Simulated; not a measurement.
# N2: interaction energy of a dimer with the counterpoise correction

Wanted for N2: the interaction energy of a dimer with the counterpoise correction.

Computed with the Python package of the program. Level of theory: Hartree-Fock/def2-SVPD.

### 1 Starting point

Bond lengths: N1–N2 1.310 Å.

The script holds or builds the structure itself.

### 2 The code

dimer_n2.py

```python
"""Interaction energy of two N2 molecules, with the counterpoise correction."""

import logging
import sys

import dft as az

logging.basicConfig(stream=sys.stdout, format="%(name)s: %(message)s")
log = logging.getLogger("calc")
log.setLevel(logging.INFO)

config = {
    "basis_set": "def2-SVPD",
    "xc": "hf",
}

FIRST = [
    ("N", (0.0, 0.0, -0.655)),
    ("N", (0.0, 0.0, 0.655)),
]
SECOND = [
    ("N", (2.6338, -1.1836, -2.2623)),
    ("N", (1.4034, -1.534, -2.5441)),
]

def energy(atoms, ghosts=()):
    molecule = az.Crystal.molecule()
    for symbol, xyz in atoms:
        molecule = molecule.atom(symbol, xyz)
    calc = (
        molecule.calculation()
        .basis(gaussian=config["basis_set"])
        .functional(config["xc"])
    )
    deck = calc.input()
    if ghosts:
        deck = deck.set(az.key.basis.gaussian.ghost_atoms, [{"symbol": s, "position_ang": list(xyz)} for s, xyz in ghosts])
    return az.Session.from_dict(deck).plan().execute().report["free_energy_ev"]


def main() -> None:
    # ghost atoms carry the functions of the partner
    both = energy(FIRST + SECOND)
    alone = energy(FIRST) + energy(SECOND)
    ghosted = energy(FIRST, SECOND) + energy(SECOND, FIRST)
    log.info(f"dimer {both:.6f} eV")
    log.info(f"interaction, uncorrected   {23.060548 * (both - alone):8.3f} kcal/mol")
    log.info(f"interaction, counterpoise  {23.060548 * (both - ghosted):8.3f} kcal/mol")
    log.info(f"basis-set superposition    {23.060548 * (alone - ghosted):8.3f} kcal/mol")


if __name__ == "__main__":
    main()
```

### 3 The calls as engine input

The package turns the script's settings into the engine's input (first run):

```yaml
crystal:
  periodic: [false, false, false]
  atoms:
    - { symbol: "N", position_ang: [0.0, 0.0, -0.655] }
    - { symbol: "N", position_ang: [0.0, 0.0, 0.655] }
    - { symbol: "N", position_ang: [2.6338, -1.1836, -2.2623] }
    - { symbol: "N", position_ang: [1.4034, -1.534, -2.5441] }
basis:
  gaussian:
    orbitals: def2-SVPD
hamiltonian:
  xc: hf
```

### 4 Running it

On the command line:

```bash
python dimer_n2.py
```

What it wrote:

```text
calc: dimer -5917.526001 eV
calc: interaction, uncorrected      1.341 kcal/mol
calc: interaction, counterpoise     2.367 kcal/mol
calc: basis-set superposition       1.026 kcal/mol
```

It took 1.3 s on 1 thread of Arm Neoverse V2, shared host; peak memory 0.18 GiB.

### 5 Inputs of later runs

The engine's inputs for some of the other runs:

Run 2, against run 1:

```diff
@@ -6,2 +5,0 @@
-    - { symbol: "N", position_ang: [2.6338, -1.1836, -2.2623] }
-    - { symbol: "N", position_ang: [1.4034, -1.534, -2.5441] }
```

Run 3, against run 1:

```diff
@@ -4,2 +3,0 @@
-    - { symbol: "N", position_ang: [0.0, 0.0, -0.655] }
-    - { symbol: "N", position_ang: [0.0, 0.0, 0.655] }
```

Run 4, against run 1:

```diff
@@ -6,2 +5,0 @@
-    - { symbol: "N", position_ang: [2.6338, -1.1836, -2.2623] }
-    - { symbol: "N", position_ang: [1.4034, -1.534, -2.5441] }
@@ -10,0 +9,3 @@
+    ghost_atoms:
+      - { symbol: "N", position_ang: [2.6338, -1.1836, -2.2623] }
+      - { symbol: "N", position_ang: [1.4034, -1.534, -2.5441] }
```

Lines on the test bed's own set-up are left out of the output.

### 6 What each run gave

The 5 runs, in the order started:

| run | system | ghost atoms | energy (eV) | SCF cycles | CPU time (s) |
| --- | --- | --- | --- | --- | --- |
| 1 | N4 | not set | -5917.5260 | 13 | 0.36 |
| 2 | N2 | not set | -2958.7920 | 12 | 0.06 |
| 3 | N2 | not set | -2958.7922 | 12 | 0.06 |
| 4 | N2 | a list of 2 | -2958.8140 | 13 | 0.21 |
| 5 | N2 | a list of 2 | -2958.8146 | 11 | 0.22 |

Totals carry meaning only in balanced differences at one level of theory.

### 7 Results

| quantity | value |
| --- | --- |
| interaction energy, uncorrected | 1.341 kcal/mol |
| interaction energy, counterpoise | 2.367 kcal/mol |
| runs compared | 5 |

In words: The pair is unbound at this geometry and level. Uncorrected it is 1.341 kcal/mol, with the counterpoise correction 2.367 kcal/mol; the difference, 1.03 kcal/mol, is the superposition error. The pose is repulsive. Caveats:
- The dimer is a generated trial pose of unrelaxed monomers, not a minimum, so the figure is no binding energy, and the basis set is small.
- This level lacks the dispersion part of the attraction (electrostatics and induction are there), which can decide the sign where the interaction is weak.
- The spin state was assumed, and another may lie lower.
